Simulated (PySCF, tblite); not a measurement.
# C₃H₄N₂: changes of charge, electronic excitations, EPR parameters

Wanted: changes of charge, electronic excitations, EPR parameters for C₃H₄N₂ (`c1cn[nH]c1`).

Computed with tblite 0.8.0 and PySCF 2.14.0 and routines of our own; the level stands in each step. Atoms count from 0.

## 1. The starting structure

9 atoms, charge 0, multiplicity 1; geometry from: start built from the parent or by distance geometry.

## 2. Geometry optimisation with GFN2-xTB

Job settings and geometry (Å):

```
{"job": {"kind": "relax", "xc": "GFN2-xTB", "basis": "xTB"}, "charge": 0, "multiplicity": 1}
C      0.198100     0.943900     0.093700
C      1.253900     0.118600    -0.115200
N      0.747700    -1.130100    -0.192600
N     -0.570000    -1.101200    -0.107400
C     -0.947300     0.147300     0.108200
H      0.178200     2.037800     0.220600
H      2.315700     0.369900    -0.160200
H     -1.221200    -1.915600    -0.123500
H     -1.927900     0.541200     0.226100
```

Command:

```console
$ OMP_NUM_THREADS=1 python redox_run.py task.json out
```

The driver reads the jobs from task.json and runs them one after another.

Log:

```text
step      E/eV     max force
  0    -388.19015    2.876
  1    -388.39232    1.260
  2    -388.46380    0.836
  3    -388.50854    0.629
  4    -388.52472    0.359
  5    -388.53365    0.293
  6    -388.54536    0.264
  7    -388.55028    0.187
  8    -388.55203    0.092
  9    -388.55258    0.050
 10    -388.55275    0.038
 11    -388.55282    0.032
 12    -388.55289    0.028
 13    -388.55294    0.030
 14    -388.55297    0.017
 15    -388.55299    0.010
 16    -388.55300    0.008
```

Step by step:

| step | energy from step 0 (eV) | largest force (eV/Å) |
| --- | --- | --- |
| 0 | 0.0000 | 2.8758 |
| 1 | -0.2022 | 1.2600 |
| 2 | -0.2736 | 0.8362 |
| 3 | -0.3184 | 0.6289 |
| 4 | -0.3346 | 0.3587 |
| 5 | -0.3435 | 0.2926 |
| 6 | -0.3552 | 0.2636 |
| 7 | -0.3601 | 0.1867 |
| 8 | -0.3619 | 0.0920 |
| 9 | -0.3624 | 0.0501 |
| 10 | -0.3626 | 0.0377 |
| 11 | -0.3627 | 0.0318 |
| 12 | -0.3627 | 0.0285 |
| 13 | -0.3628 | 0.0298 |
| 14 | -0.3628 | 0.0170 |
| 15 | -0.3628 | 0.0104 |
| 16 | -0.3628 | 0.0081 |

Close pairs (by a distance rule), those that changed most:

| bond | before (Å) | after (Å) | change (Å) |
| --- | --- | --- | --- |
| C0–C1 | 1.356 | 1.403 | +0.047 |
| N3–H7 | 1.043 | 1.008 | -0.035 |
| C1–N2 | 1.350 | 1.317 | -0.032 |
| C0–H5 | 1.101 | 1.070 | -0.031 |
| N3–C4 | 1.322 | 1.349 | +0.027 |
| C0–C4 | 1.395 | 1.374 | -0.022 |
| C1–H6 | 1.092 | 1.071 | -0.021 |
| N2–N3 | 1.321 | 1.329 | +0.008 |

The final coordinates are the input of the step that follows.

## 3. Vibrational analysis with GFN2-xTB

Job settings and geometry (Å):

```
{"job": {"kind": "ir", "xc": "GFN2-xTB", "basis": "xTB"}, "charge": 0, "multiplicity": 1}
C      0.167909     0.993854     0.098614
C      1.219428     0.086393    -0.101907
N      0.767398    -1.146149    -0.209857
N     -0.552441    -1.055929    -0.083652
C     -0.963476     0.214876     0.104509
H      0.234535     2.054879     0.219910
H      2.269972     0.285509    -0.170003
H     -1.118651    -1.887870    -0.132892
H     -1.997552     0.466423     0.224918
```

Log:

```text
mode    cm-1     km/mol
  1     557.4     22.21
  2     610.8      5.73
  3     661.4     47.65
  4     788.3     12.77
  5     822.2      8.53
  6     857.9      0.53
  7     872.2      2.89
  8     888.2      9.23
  9    1043.4     16.23
 10    1058.9     20.46
 11    1119.5      9.07
 12    1179.6     23.80
 13    1207.6     19.15
 14    1363.3      5.02
 15    1390.9     37.30
 16    1420.9      1.52
 17    1531.1     22.78
 18    3171.1      8.51
 19    3177.2     28.68
 20    3192.6     24.30
 21    3458.4     12.96
ZPE 181.670  H(298)-E 194.073  G(298)-E 112.712 kJ/mol  S 272.89 J/(mol K)
```

Which atoms move in the most intense modes:

| cm⁻¹ | km/mol | atoms |
| --- | --- | --- |
| 557 | 22.2 | N3 44 %, H7 18 %, C4 18 % |
| 661 | 47.6 | H7 48 %, N2 28 %, C1 16 % |
| 1059 | 20.5 | H5 57 %, H8 14 %, N2 12 % |
| 1180 | 23.8 | H7 34 %, N2 22 %, H6 14 %, N3 12 % |
| 1391 | 37.3 | C0 25 %, C1 25 %, N2 19 %, C4 19 % |
| 1531 | 22.8 | C1 30 %, C4 26 %, C0 20 %, N2 16 % |
| 3177 | 28.7 | H6 78 % |
| 3193 | 24.3 | H5 71 %, H6 11 % |

## 4. Optimising the geometry at PBE0-D3(BJ)/def2-SVP

Settings changed since step 3:

```diff
@@ -1,2 +1,2 @@
-{"job": {"kind": "ir", "xc": "GFN2-xTB", "basis": "xTB"}, "charge": 0, "multiplicity": 1}
+{"job": {"xc": "PBE0", "basis": "def2-SVP", "d3": "d3bj", "grid": 1, "kind": "geom"}, "charge": 0, "multiplicity": 1}
 C      0.167909     0.993854     0.098614
```

Log:

```text
step   0  E = -225.78488078  max force = 0.016486
step   1  E = -225.78599158  max force = 0.003397
step   2  E = -225.78600538  max force = 0.000287
optimisation converged
```

It took 5.7 s on 1 thread of AMD EPYC 7R13, shared host.

Step by step:

| step | energy from step 0 (eV) | largest force component (eV/Å) |
| --- | --- | --- |
| 0 | 0.0000 | 0.8477 |
| 1 | -0.0302 | 0.1747 |
| 2 | -0.0306 | 0.0148 |

Close pairs (by a distance rule), those that changed most:

| bond | before (Å) | after (Å) | change (Å) |
| --- | --- | --- | --- |
| C1–H6 | 1.071 | 1.090 | +0.018 |
| C0–H5 | 1.070 | 1.087 | +0.017 |
| C4–H8 | 1.071 | 1.088 | +0.017 |
| C0–C1 | 1.403 | 1.413 | +0.010 |
| C1–N2 | 1.317 | 1.326 | +0.009 |
| C0–C4 | 1.374 | 1.381 | +0.008 |
| N3–C4 | 1.349 | 1.353 | +0.004 |
| N3–H7 | 1.008 | 1.011 | +0.004 |

The next job starts from the end point, and lists it.

| at the end point | value |
| --- | --- |
| point group (found at 0.08 Å tolerance) | Cs |
| rotational constants (GHz, main isotopes) | 9.702, 9.493, 4.798 |
| dipole moment (D) | 2.31 |

## 5. Harmonic vibrations (C3H4N2): PBE0-D3(BJ)/def2-SVP

Job settings and geometry (Å):

```
{"job": {"xc": "PBE0", "basis": "def2-SVP", "d3": "d3bj", "grid": 2, "kind": "hessian"}, "charge": 0, "multiplicity": 1}
C      0.170137     1.000671     0.095251
C      1.221862     0.077468    -0.101919
N      0.769898    -1.164457    -0.206688
N     -0.547875    -1.053810    -0.080725
C     -0.968853     0.219150     0.102696
H      0.231686     2.079426     0.215355
H      2.291587     0.273251    -0.171268
H     -1.120378    -1.886296    -0.127865
H     -2.021380     0.467638     0.222223
```

Log:

```text
coarse grid: 7864 points
cycle   1  E = -225.7283509071  dE =  9.286e-01  |g| = 3.413e-01  |ddm| = 3.366e+00
cycle   2  E = -225.7021185050  dE =  2.623e-02  |g| = 4.882e-01  |ddm| = 8.785e-01
cycle   3  E = -225.7592083660  dE = -5.709e-02  |g| = 7.723e-02  |ddm| = 5.113e-01
cycle   4  E = -225.7604556521  dE = -1.247e-03  |g| = 2.833e-02  |ddm| = 9.106e-02
cycle   5  E = -225.7606438353  dE = -1.882e-04  |g| = 6.280e-03  |ddm| = 2.997e-02
cycle   6  E = -225.7606498390  dE = -6.004e-06  |g| = 3.486e-03  |ddm| = 7.602e-03
cycle   7  E = -225.7606524800  dE = -2.641e-06  |g| = 8.151e-04  |ddm| = 3.377e-03
final grid: 77096 points
cycle   8  E = -225.7860179043  dE = -1.740e-05  |g| = 5.378e-03  |ddm| = 1.790e-02
cycle   9  E = -225.7860171708  dE =  7.335e-07  |g| = 5.873e-03  |ddm| = 1.036e-02
cycle  10  E = -225.7860252491  dE = -8.078e-06  |g| = 9.252e-04  |ddm| = 5.371e-03
cycle  11  E = -225.7860254412  dE = -1.920e-07  |g| = 2.082e-04  |ddm| = 1.021e-03
cycle  12  E = -225.7860254506  dE = -9.462e-09  |g| = 4.824e-05  |ddm| = 2.149e-04
cycle  13  E = -225.7860254511  dE = -4.480e-10  |g| = 2.291e-05  |ddm| = 5.972e-05
cycle  14  E = -225.7860254512  dE = -1.287e-10  |g| = 4.752e-06  |ddm| = 2.421e-05
cycle  15  E = -225.7860254512  dE = -5.116e-12  |g| = 1.790e-06  |ddm| = 5.383e-06
converged SCF energy = -225.7860254512

mode    cm-1
  1     599.9
  2     648.0
  3     711.4
  4     762.5
  5     860.3
  6     914.8
  7     925.0
  8     946.5
  9    1053.3
 10    1067.6
 11    1163.5
 12    1229.7
 13    1300.6
 14    1424.5
 15    1468.4
 16    1519.6
 17    1598.8
 18    3264.4
 19    3281.6
 20    3300.3
 21    3691.6
ZPE 189.801  H(298)-E 201.884  G(298)-E 120.924 kJ/mol  S 271.54 J/(mol K)
```

Run time: 58 s. Hardware: 1 thread of AMD EPYC 7R13, shared host; peak memory 1.4 GiB.

Zero-point energy 189.80 kJ/mol (xTB gave 181.67).

## 6. Single point (C₃H₄N₂): wB97X-D3(BJ)/ma-def2-TZVP

Geometry: PBE0-D3(BJ)/def2-SVP.

Settings changed since step 5:

```diff
@@ -1,2 +1,2 @@
-{"job": {"xc": "PBE0", "basis": "def2-SVP", "d3": "d3bj", "grid": 2, "kind": "hessian"}, "charge": 0, "multiplicity": 1}
+{"job": {"kind": "sp", "xc": "wB97X", "basis": "ma-def2-TZVP", "d3": "d3bj", "grid": 2}, "charge": 0, "multiplicity": 1}
 C      0.170137     1.000671     0.095251
```

Log:

```text
coarse grid: 7864 points
cycle   1  E = -226.3556628589  dE =  1.187e+00  |g| = 3.574e-01  |ddm| = 2.463e+00
cycle   2  E = -226.3691451563  dE = -1.348e-02  |g| = 3.323e-01  |ddm| = 6.207e-01
cycle   3  E = -226.3902727758  dE = -2.113e-02  |g| = 5.334e-02  |ddm| = 2.305e-01
cycle   4  E = -226.3909482728  dE = -6.755e-04  |g| = 1.359e-02  |ddm| = 7.863e-02
cycle   5  E = -226.3910015952  dE = -5.332e-05  |g| = 6.108e-03  |ddm| = 2.598e-02
cycle   6  E = -226.3910135958  dE = -1.200e-05  |g| = 1.725e-03  |ddm| = 9.899e-03
cycle   7  E = -226.3910150015  dE = -1.406e-06  |g| = 1.011e-03  |ddm| = 4.618e-03
final grid: 77096 points
cycle   8  E = -226.3739399758  dE = -3.400e-05  |g| = 2.606e-03  |ddm| = 4.228e-02
cycle   9  E = -226.3739406700  dE = -6.942e-07  |g| = 2.315e-03  |ddm| = 5.961e-03
cycle  10  E = -226.3739417040  dE = -1.034e-06  |g| = 3.959e-04  |ddm| = 1.500e-03
cycle  11  E = -226.3739417512  dE = -4.719e-08  |g| = 2.312e-04  |ddm| = 6.734e-04
cycle  12  E = -226.3739417669  dE = -1.569e-08  |g| = 4.747e-05  |ddm| = 2.338e-04
cycle  13  E = -226.3739417687  dE = -1.811e-09  |g| = 2.412e-05  |ddm| = 1.222e-04
converged SCF energy = -226.3739417687
```

Wall time 6.1 s (1 thread of AMD EPYC 7R13, shared host); peak memory 0.64 GiB.

## 7. Single point (C3H4N2+ (doublet)): wB97X-D3(BJ)/ma-def2-TZVP

Geometry: PBE0-D3(BJ)/def2-SVP, that of another charge or spin state.

Settings changed since step 6:

```diff
@@ -1,2 +1,2 @@
-{"job": {"kind": "sp", "xc": "wB97X", "basis": "ma-def2-TZVP", "d3": "d3bj", "grid": 2}, "charge": 0, "multiplicity": 1}
+{"job": {"kind": "sp", "xc": "wB97X", "basis": "ma-def2-TZVP", "d3": "d3bj", "grid": 2}, "charge": 1, "multiplicity": 2}
 C      0.170137     1.000671     0.095251
```

Log:

```text
final grid: 77096 points
cycle   1  E = -226.0244107084  dE = -8.669e-11  |g| = 7.790e-06  |ddm| = 1.198e-05
converged SCF energy = -226.0244107084
```

Run time: 39 s. Hardware: 1 thread of AMD EPYC 7R13, shared host; peak memory 0.76 GiB.

## 8. Relaxing the molecule with GFN2-xTB

This step treats C₃H₄N₂+ (doublet), labelled `[CH]1C=N[NH+]=C1` (the label fixes atoms and charge, not where charge and spin sit).

Job settings and geometry (Å):

```
{"job": {"kind": "relax", "xc": "GFN2-xTB", "basis": "xTB"}, "charge": 1, "multiplicity": 2}
C      0.186400     0.994600     0.090000
C      1.211100     0.086100    -0.124900
N      0.787300    -1.172100    -0.203500
N     -0.550400    -1.039200    -0.101300
C     -0.972100     0.215300     0.114000
H      0.220700     2.077700     0.206600
H      2.292000     0.279100    -0.182300
H     -1.108900    -1.877300    -0.122800
H     -2.012400     0.460800     0.221000
```

Log:

```text
step      E/eV     max force
  0    -373.93583    3.419
  1    -374.14074    1.229
  2    -374.17189    0.706
  3    -374.19245    0.446
  4    -374.20060    0.312
  5    -374.20555    0.330
  6    -374.21588    0.670
  7    -374.22369    0.446
  8    -374.23322    0.112
  9    -374.23488    0.106
 10    -374.23571    0.091
 11    -374.23650    0.059
 12    -374.23677    0.055
 13    -374.23697    0.054
 14    -374.23716    0.041
 15    -374.23739    0.042
 16    -374.23763    0.054
 17    -374.23785    0.050
 18    -374.23801    0.029
 19    -374.23807    0.015
 20    -374.23809    0.011
 21    -374.23810    0.012
 22    -374.23812    0.011
 23    -374.23813    0.010
```

Step by step:

| step | energy from step 0 (eV) | largest force (eV/Å) |
| --- | --- | --- |
| 0 | 0.0000 | 3.4189 |
| 1 | -0.2049 | 1.2289 |
| 2 | -0.2361 | 0.7059 |
| 3 | -0.2566 | 0.4458 |
| 4 | -0.2648 | 0.3122 |
| 5 | -0.2697 | 0.3301 |
| 6 | -0.2801 | 0.6704 |
| 7 | -0.2879 | 0.4464 |
| 8 | -0.2974 | 0.1123 |
| 9 | -0.2990 | 0.1059 |
| 10 | -0.2999 | 0.0914 |
| 11 | -0.3007 | 0.0594 |
| 12 | -0.3009 | 0.0550 |
| 13 | -0.3011 | 0.0536 |
| 14 | -0.3013 | 0.0406 |
| 15 | -0.3016 | 0.0418 |
| 16 | -0.3018 | 0.0539 |
| 17 | -0.3020 | 0.0499 |
| 18 | -0.3022 | 0.0293 |
| 19 | -0.3022 | 0.0147 |
| 20 | -0.3023 | 0.0107 |
| 21 | -0.3023 | 0.0121 |
| 22 | -0.3023 | 0.0108 |
| 23 | -0.3023 | 0.0102 |

Distances of close pairs at the start and the end, largest changes first:

| bond | before (Å) | after (Å) | change (Å) |
| --- | --- | --- | --- |
| C1–N2 | 1.330 | 1.291 | -0.039 |
| C0–C1 | 1.386 | 1.425 | +0.038 |
| C1–H6 | 1.099 | 1.074 | -0.025 |
| C0–C4 | 1.396 | 1.415 | +0.019 |
| N3–C4 | 1.341 | 1.323 | -0.018 |
| C0–H5 | 1.090 | 1.077 | -0.013 |
| N2–N3 | 1.348 | 1.336 | -0.013 |
| N3–H7 | 1.007 | 1.018 | +0.010 |

The next job starts from the end point, and lists it.

## 9. Infrared spectrum with GFN2-xTB

Job settings and geometry (Å):

```
{"job": {"kind": "ir", "xc": "GFN2-xTB", "basis": "xTB"}, "charge": 1, "multiplicity": 2}
C      0.170596     0.998202     0.028361
C      1.253838     0.095051    -0.172413
N      0.757024    -1.095504    -0.112495
N     -0.577681    -1.058756    -0.082647
C     -0.988152     0.187780     0.085453
H      0.267810     2.039748     0.282860
H      2.307388     0.301062    -0.208078
H     -1.120491    -1.917694    -0.136995
H     -2.016526     0.475141     0.212656
```

Log:

```text
mode    cm-1     km/mol
  1     505.4      6.56
  2     590.0      3.63
  3     675.0    129.79
  4     733.8     30.45
  5     776.9     41.79
  6     827.9     46.97
  7     842.0     32.16
  8     851.1     14.25
  9     982.6     20.73
 10     989.9     52.96
 11    1082.8     16.43
 12    1112.1     72.73
 13    1140.6     27.99
 14    1201.3     93.98
 15    1306.3     21.32
 16    1413.0      8.78
 17    1512.1      1.26
 18    3112.4     68.55
 19    3141.1     90.79
 20    3151.4     53.52
 21    3331.6    195.50
ZPE 175.128  H(298)-E 187.894  G(298)-E 104.302 kJ/mol  S 280.37 J/(mol K)
```

The strongest bands and the atoms that carry them (share of the mass-weighted mode):

| cm⁻¹ | km/mol | atoms |
| --- | --- | --- |
| 675 | 129.8 | H7 83 %, N3 11 % |
| 990 | 53.0 | H8 34 %, H6 26 %, H5 11 % |
| 1112 | 72.7 | N2 22 %, H7 20 %, N3 19 %, H6 11 % |
| 1201 | 94.0 | C0 35 %, C1 32 % |
| 3112 | 68.5 | H5 85 % |
| 3141 | 90.8 | H8 78 %, H6 11 % |
| 3151 | 53.5 | H6 78 % |
| 3332 | 195.5 | H7 93 % |

## 10. Relaxing the molecule at PBE0-D3(BJ)/def2-SVP

This step treats C₃H₄N₂+ (doublet), labelled `[CH]1C=N[NH+]=C1` (the label fixes atoms and charge, not where charge and spin sit).

Settings changed since step 9:

```diff
@@ -1,2 +1,2 @@
-{"job": {"kind": "ir", "xc": "GFN2-xTB", "basis": "xTB"}, "charge": 1, "multiplicity": 2}
+{"job": {"xc": "PBE0", "basis": "def2-SVP", "d3": "d3bj", "grid": 1, "kind": "geom"}, "charge": 1, "multiplicity": 2}
 C      0.170596     0.998202     0.028361
```

Log:

```text
step   0  E = -225.43904575  max force = 0.045071
step   1  E = -225.44446697  max force = 0.016284
step   2  E = -225.44567720  max force = 0.004685
step   3  E = -225.44607112  max force = 0.002200
step   4  E = -225.44615910  max force = 0.000622
step   5  E = -225.44616124  max force = 0.000421
optimisation converged
```

Run time: 19 s. Hardware: 1 thread of AMD EPYC 7R13, shared host.

Relaxation path:

| step | energy from step 0 (eV) | largest force component (eV/Å) |
| --- | --- | --- |
| 0 | 0.0000 | 2.3176 |
| 1 | -0.1475 | 0.8374 |
| 2 | -0.1805 | 0.2409 |
| 3 | -0.1912 | 0.1131 |
| 4 | -0.1936 | 0.0320 |
| 5 | -0.1936 | 0.0216 |

Close pairs (by a distance rule), those that changed most:

| bond | before (Å) | after (Å) | change (Å) |
| --- | --- | --- | --- |
| C0–C4 | 1.415 | 1.462 | +0.047 |
| N2–N3 | 1.336 | 1.380 | +0.044 |
| C1–N2 | 1.291 | 1.317 | +0.025 |
| N3–C4 | 1.323 | 1.303 | -0.020 |
| C4–H8 | 1.075 | 1.093 | +0.018 |
| C1–H6 | 1.074 | 1.091 | +0.017 |
| C0–H5 | 1.077 | 1.092 | +0.015 |
| C0–C1 | 1.425 | 1.412 | -0.013 |

The final coordinates are the input of the step that follows.

| at the end point | value |
| --- | --- |
| point group (found at 0.08 Å tolerance) | Cs |
| rotational constants (GHz, main isotopes) | 9.755, 9.079, 4.702 |
| ⟨S²⟩ | 0.776 |

## 11. Harmonic vibrations (C₃H₄N₂+ (doublet), [CH]1C=N[NH+]=C1): PBE0-D3(BJ)/def2-SVP

Job settings and geometry (Å):

```
{"job": {"xc": "PBE0", "basis": "def2-SVP", "d3": "d3bj", "grid": 2, "kind": "hessian"}, "charge": 1, "multiplicity": 2}
C      0.200727     1.031149     0.011661
C      1.257516     0.099544    -0.076543
N      0.796921    -1.133910    -0.089354
N     -0.576467    -1.030486    -0.005552
C     -1.000956     0.199961     0.055200
H      0.236683     2.121683     0.042391
H      2.330266     0.288441    -0.133204
H     -1.127630    -1.891287    -0.000317
H     -2.055262     0.480028     0.123712
```

Log:

```text
coarse grid: 7864 points
cycle   1  E = -225.3880393645  dE =  1.167e+00  |g| = 2.376e-01  |ddm| = 2.347e+00
cycle   2  E = -225.3840130830  dE =  4.026e-03  |g| = 2.825e-01  |ddm| = 5.790e-01
cycle   3  E = -225.4188186889  dE = -3.481e-02  |g| = 6.042e-02  |ddm| = 2.807e-01
cycle   4  E = -225.4202107107  dE = -1.392e-03  |g| = 3.164e-02  |ddm| = 7.061e-02
cycle   5  E = -225.4207261501  dE = -5.154e-04  |g| = 1.373e-02  |ddm| = 3.556e-02
cycle   6  E = -225.4208620126  dE = -1.359e-04  |g| = 5.450e-03  |ddm| = 1.752e-02
cycle   7  E = -225.4209218467  dE = -5.983e-05  |g| = 4.018e-03  |ddm| = 1.442e-02
cycle   8  E = -225.4209471749  dE = -2.533e-05  |g| = 1.868e-03  |ddm| = 8.694e-03
cycle   9  E = -225.4209619595  dE = -1.478e-05  |g| = 1.388e-03  |ddm| = 8.602e-03
cycle  10  E = -225.4209700078  dE = -8.048e-06  |g| = 7.152e-04  |ddm| = 7.589e-03
final grid: 77096 points
cycle  11  E = -225.4461707318  dE = -2.195e-05  |g| = 3.358e-03  |ddm| = 1.294e-02
cycle  12  E = -225.4461714039  dE = -6.721e-07  |g| = 3.741e-03  |ddm| = 6.364e-03
cycle  13  E = -225.4461775633  dE = -6.159e-06  |g| = 8.829e-04  |ddm| = 3.141e-03
cycle  14  E = -225.4461781477  dE = -5.845e-07  |g| = 3.648e-04  |ddm| = 1.082e-03
cycle  15  E = -225.4461785542  dE = -4.065e-07  |g| = 3.344e-04  |ddm| = 1.117e-03
cycle  16  E = -225.4461788319  dE = -2.777e-07  |g| = 1.621e-04  |ddm| = 9.346e-04
cycle  17  E = -225.4461791400  dE = -3.082e-07  |g| = 7.805e-05  |ddm| = 2.087e-03
cycle  18  E = -225.4461791618  dE = -2.176e-08  |g| = 3.002e-05  |ddm| = 6.667e-04
cycle  19  E = -225.4461791626  dE = -7.957e-10  |g| = 1.211e-05  |ddm| = 4.474e-05
cycle  20  E = -225.4461791629  dE = -2.698e-10  |g| = 3.488e-06  |ddm| = 3.668e-05
cycle  21  E = -225.4461791629  dE = -1.739e-11  |g| = 8.277e-07  |ddm| = 1.031e-05
converged SCF energy = -225.4461791629

mode    cm-1
  1     402.3
  2     512.6
  3     587.6
  4     727.1
  5     792.2
  6     909.4
  7     918.9
  8     953.4
  9     963.7
 10    1001.7
 11    1086.4
 12    1175.2
 13    1247.3
 14    1321.9
 15    1408.6
 16    1477.9
 17    1598.5
 18    3265.0
 19    3274.6
 20    3287.0
 21    3582.9
ZPE 182.397  H(298)-E 195.416  G(298)-E 111.254 kJ/mol  S 282.28 J/(mol K)
```

Run time: 1.9 min. Hardware: 1 thread of AMD EPYC 7R13, shared host; peak memory 1.5 GiB.

Zero-point energy 182.40 kJ/mol (xTB gave 175.13).

## 12. Single point (C3H4N2): wB97X-D3(BJ)/ma-def2-TZVP

Geometry: PBE0-D3(BJ)/def2-SVP, that of another charge or spin state.

Settings changed since step 11:

```diff
@@ -1,2 +1,2 @@
-{"job": {"xc": "PBE0", "basis": "def2-SVP", "d3": "d3bj", "grid": 2, "kind": "hessian"}, "charge": 1, "multiplicity": 2}
+{"job": {"kind": "sp", "xc": "wB97X", "basis": "ma-def2-TZVP", "d3": "d3bj", "grid": 2}, "charge": 0, "multiplicity": 1}
 C      0.200727     1.031149     0.011661
```

Log:

```text
coarse grid: 7864 points
cycle   1  E = -226.3421936394  dE =  1.071e+00  |g| = 3.762e-01  |ddm| = 2.454e+00
cycle   2  E = -226.3523941204  dE = -1.020e-02  |g| = 3.806e-01  |ddm| = 6.848e-01
cycle   3  E = -226.3810115159  dE = -2.862e-02  |g| = 5.164e-02  |ddm| = 2.730e-01
cycle   4  E = -226.3816720345  dE = -6.605e-04  |g| = 1.457e-02  |ddm| = 8.218e-02
cycle   5  E = -226.3817299855  dE = -5.795e-05  |g| = 7.201e-03  |ddm| = 2.692e-02
cycle   6  E = -226.3817462681  dE = -1.628e-05  |g| = 2.270e-03  |ddm| = 1.100e-02
cycle   7  E = -226.3817482587  dE = -1.991e-06  |g| = 1.133e-03  |ddm| = 4.827e-03
final grid: 77096 points
cycle   8  E = -226.3647927247  dE = -3.590e-05  |g| = 2.694e-03  |ddm| = 4.191e-02
cycle   9  E = -226.3647936525  dE = -9.277e-07  |g| = 2.314e-03  |ddm| = 5.858e-03
cycle  10  E = -226.3647946854  dE = -1.033e-06  |g| = 4.054e-04  |ddm| = 1.364e-03
cycle  11  E = -226.3647947466  dE = -6.120e-08  |g| = 2.490e-04  |ddm| = 7.497e-04
cycle  12  E = -226.3647947666  dE = -1.998e-08  |g| = 5.676e-05  |ddm| = 2.756e-04
cycle  13  E = -226.3647947698  dE = -3.189e-09  |g| = 2.590e-05  |ddm| = 1.699e-04
converged SCF energy = -226.3647947698
```

It took 5.8 s on 1 thread of AMD EPYC 7R13, shared host; peak memory 0.64 GiB.

(Continued in part 2 of 3.)
